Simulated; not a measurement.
## HCAl, singlet in 6-31G: errors against full CI

Geometry: a point of a bend scan, not a stationary point.

```xyz
3

Al    0.0000    0.1909    0.5783
C     0.0000   -0.4664   -1.1515
H     0.0000    0.4462   -1.7581
```

Basis 6-31G. Only valence electrons are correlated (noble-gas cores frozen), which leaves 8 electrons in 18 orbitals. R marks a restricted (for open shells ROHF) determinant, U an unrestricted one. Active spaces: pair = (2e, 2o) about the gap; valence = (8e, 9o) chosen from the atoms' valence shells.

Full CI is exact within this basis and frozen core; it isn't the basis-set limit. The frozen core follows each run's orbitals, which can shift R against U totals by a few meV.

HF rows are the lowest solutions found. Coupled cluster chose its determinant by trial CCSD, here up to 0.15 eV above the lowest Hartree–Fock solution of its kind, and MP2 stands on that determinant too.

- UHF ⟨S²⟩: 1.212
- ⟨S²⟩ of the determinant under UCCSD: 1.146
- T1 diagnostic (RCCSD): 0.1078
- largest doubles amplitude (RCCSD): 0.172

```csv
level,E − E(full CI) (kJ/mol),share of correlation (%),wall time
UHF†,298.3,–,0.48 s
RMP2,150.5,67.16,–
UMP2†,96.6,–,–
RCCSD,36.1,92.12,–
UCCSD*†,-6.8,–,–
RCCSD(T),4.0,99.13,1.1 s
UCCSD(T)*†,-26.5,–,3.2 s
BCCD(T)*,6.5,98.58,1 s
RCCSDT,3.5,99.24,–
UCCSDT*†,-48.7,–,–
RCCSDT(Q),-2.1,100.46,1.7 s
UCCSDT(Q)*†,-53.3,–,6.5 s
RCCSDTQ,0.4,99.92,9 s
UCCSDTQ*†,-52.1,–,45 s
CASSCF (pair space)†,390.3,–,–
NEVPT2 (pair space)†,150.9,–,0.84 s
MRCISD (pair space)†,96.8,–,–
MRCISD+Q (pair space)†,51.1,–,1.1 s
CASSCF (valence space),91.4,80.05,–
NEVPT2 (valence space),24.5,94.65,3.4 s
NEVPT4(SD) (valence space),4.5,99.02,4.4 s
MRCISD (valence space),4.1,99.11,–
MRCISD+Q (valence space),2.2,99.53,4.6 s
```

An asterisk marks runs whose energy the program itself flagged as in doubt. A dagger marks rows that describe another state than the reference (another or a broken symmetry, a higher spin or other natural occupations), so the difference isn't the method's error.

The correlation energy at full CI, counted from the determinant under the R cluster runs, is -4.749 eV. That run took 54 s on 1 thread of Arm Neoverse V1, shared host over 4,682,448 determinants.

Run but not shown, since their state or frozen core can't be matched to the reference's or they repeat it: RHF, CISD.

Times hold each run's SCF and search for its determinant on a shared host, so for small cases they say little of a method's own cost; they ran on 1 thread of Arm Neoverse V1.

More than 5 meV below full CI, which no variational method can be: RCCSDT(Q).

Unrestricted levels hold only the spin's projection, and here they fall towards a lower state of higher spin.

The full-CI state has the irrep A' of Cs, in the program's axes.

Natural occupations of full CI about the gap: 1.973 1.949 1.813 1.703 0.289 0.160 0.037 0.025 0.019 0.008; effectively unpaired electrons, Σ n²(2−n)², 0.72.
